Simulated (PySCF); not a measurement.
Order these species by their calculated properties.

Each SMILES stands for a single optimised conformer of the isolated species, non-relativistic unless stated. Electronic properties by PySCF.

Dipoles, sizes and rotational constants follow the conformer. The torsions of the flexible species, by atom-mapped SMILES:
- `[CH3:1][C:2]#[C:3][SiH2:4][O:5][CH2:6]/[CH:7]=[CH:8]/[CH2:9][CH3:10]`: C3–Si4–O5–C6 -57°, Si4–O5–C6–C7 179°, O5–C6–C7–C8 125°, C7–C8–C9–C10 118°
- `[CH3:1][O:2][SiH2:3][Si@@H:4]([CH3:5])[S:6][SiH3:7]`: C1–O2–Si3–Si4 180°, O2–Si3–Si4–C5 62°, Si3–Si4–S6–Si7 179°
- `[CH3:1][CH2:2][O:3][c:4]1[cH:5][cH:6][cH:7][cH:8][cH:9]1`: C1–C2–O3–C4 -179°, C2–O3–C4–C5 179°
- `[CH3:1][C:2]#[C:3][C:4]#[C:5][C@@H:6]([CH3:7])[CH2:8][OH:9]`: C5–C6–C8–O9 63°, H–O9–C8–C6 -56°
- `[CH3:1][S:2][CH2:3][P:4]1(=[O:5])[CH2:6][CH2:7][CH2:8]1`: C1–S2–C3–P4 77°, S2–C3–P4–O5 -72°
- `[F:1][CH2:2][Si@@H:3]1[CH2:4][C@H:5]([C:6]([F:7])([F:8])[F:9])[NH:10]1`: F1–C2–Si3–C4 -105°, C4–C5–C6–F7 67°
- `[CH3:1][N:2]([CH3:3])[c:4]1[cH:5][cH:6][cH:7][cH:8][cH:9]1`: C1–N2–C4–C5 14°
- `[CH2:1]=[C:2]([CH3:3])[Si@H:4](/[CH:5]=[CH:6]\[CH3:7])[NH:8][CH3:9]`: C1–C2–Si4–C5 -121°, C2–Si4–C5–C6 -81°, C2–Si4–N8–C9 175°
- `[CH3:1][CH2:2][O:3][SiH2:4][S:5][C:6]1=[CH:7][CH2:8][C:9]1=[O:10]`: C1–C2–O3–Si4 124°, C2–O3–Si4–S5 -175°, O3–Si4–S5–C6 180°, Si4–S5–C6–C7 -179°
- `[CH:1]#[C:2][C:3]1([SiH2:4][O:5][SiH2:6][OH:7])[CH:8]=[CH:9]1`: C2–C3–Si4–O5 179°, C3–Si4–O5–Si6 176°, Si4–O5–Si6–O7 -9°, H–O7–Si6–O5 180°

The conformers of `C1CC([C@@H]2CN[SiH2]C2)C1` aren't listed.

Question: Rank by HOMO energy, lowest first (PBE0/pcSseg-1 at GFN2-xTB geometries).
A. `[C@@H](C#CC#CC)(CO)C`
B. `CCOc1ccccc1`
C. `CO[SiH2][Si@@H](C)S[SiH3]`
D. `C(O[SiH2]C#CC)/C=C/CC`

Answer: D (-7.22 eV), C (-7.05 eV), A (-6.93 eV), B (-6.42 eV).

Question: Rank by HOMO–LUMO gap, lowest first (PBE0/pcSseg-1 at GFN2-xTB geometries).
A. `CCOC1=CC=CC=C1`
B. `CC#CC#C[C@@H](C)CO`
C. `[C@@H]1(C[SiH2]NC1)C1CCC1`
D. `C1P(CSC)(=O)CC1`
E. `FC[Si@@H]1C[C@H](C(F)(F)F)N1`
F. `CO[SiH2][Si@@H](C)S[SiH3]`
G. `CN(C)C1=CC=CC=C1`

Answer: G (5.66 eV), A (6.31 eV), F (6.43 eV), B (6.59 eV), D (7.10 eV), E (7.25 eV), C (7.36 eV).

Q: By how much do the two ends of that ranking differ?

A: By 1.70 eV, between `C1CC([C@@H]2CN[SiH2]C2)C1` and `CN(C)c1ccccc1`.

Question: Rank by dipole moment, lowest first (PBE0/pcSseg-1 at GFN2-xTB geometries).
A. `C#CC1([SiH2]O[SiH2]O)C=C1`
B. `CCO[SiH2]SC1=CCC1=O`
C. `CSCP1(=O)CCC1`
D. `C=C(C)[Si@H](/C=C\C)NC`
E. `CN(C)c1ccccc1`
F. `C(F)[Si@@H]1C[C@@H](N1)C(F)(F)F`
G. `c1c(OCC)cccc1`

Answer: B (0.49 D), D (1.14 D), G (1.42 D), F (1.69 D), E (2.07 D), A (2.39 D), C (2.80 D).

Q: By how much do the two ends of that ranking differ?

A: By 2.31 D, between `CSCP1(=O)CCC1` and `CCO[SiH2]SC1=CCC1=O`.

Question: Rank by smallest rotational constant, lowest first (GFN2-xTB).
A. `FC[Si@@H]1C[C@H](C(F)(F)F)N1`
B. `c1(OCC)ccccc1`
C. `CCO[SiH2]SC1=CCC1=O`
D. `CC#CC#C[C@@H](C)CO`
E. `CSCP1(=O)CCC1`
F. `CC#C[SiH2]OC/C=C/CC`
G. `CN(C)c1ccccc1`

Answer: F (0.295 GHz), C (0.407 GHz), D (0.515 GHz), A (0.570 GHz), B (0.786 GHz), E (0.854 GHz), G (0.931 GHz).

Q: By how much do the two ends of that ranking differ?

A: By 0.636 GHz, between `CN(C)c1ccccc1` and `CC#C[SiH2]OC/C=C/CC`.

Timing: 11 timed runs behind this (PBE0/pcSseg-1 NMR shielding; inputs of 17 to 24 atoms) needed 34 s to 3.2 min of wall time each (median 79 s), on one thread of various Arm Neoverse and Intel Xeon processors (where recorded). Some hosts were shared, so the times are rough.
